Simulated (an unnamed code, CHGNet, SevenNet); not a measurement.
**C (R-3m, No. 166, 4 atoms in the cell; start mp-2516584; graphite-like flat sheets, stacked in turn directly atop each other and shifted as in graphite): properties by level of theory**

| level (code) | lattice constant a (Å) | c axis length (Å) |
|---|---|---|
| CHGNet 0.3.0 | 2.467 | 27.612 |
| SevenNet-0 | 2.468 | 24.543 |
| PBEsol (unnamed code) | 2.459 | (withheld) |
| PBE-D3(BJ) (unnamed code) | 2.465 | 20.791 |
| r²SCAN+rVV10 (unnamed code) | (withheld) | (withheld) |

Q: What belongs in the gaps?

A: 
- PBEsol (unnamed code), c axis length (Å): 22.945
- r²SCAN+rVV10 (unnamed code), lattice constant a (Å): 2.455
- r²SCAN+rVV10 (unnamed code), c axis length (Å): 20.605

Caveats: CHGNet 0.3.0 and SevenNet-0, trained on PBE data without a dispersion correction, keep the same stacking but make the c axis too long (CHGNet 0.3.0 by opening only the gaps between shifted sheets, so that the sheets directly atop each other stay together as pairs), and PBEsol also lacks a dispersion term; the relaxation could not lower the start's symmetry, so the cell can be a saddle point above a distorted one (CHGNet 0.3.0, SevenNet-0, PBEsol, PBE-D3(BJ), r²SCAN+rVV10). The unnamed code's density-functional and Hartree–Fock values are scalar-relativistic unless marked +SOC, with PAW data made under PBE.

Computed values are for the static lattice.

A start named mp-… is a Materials Project structure, which need not be a measured phase.
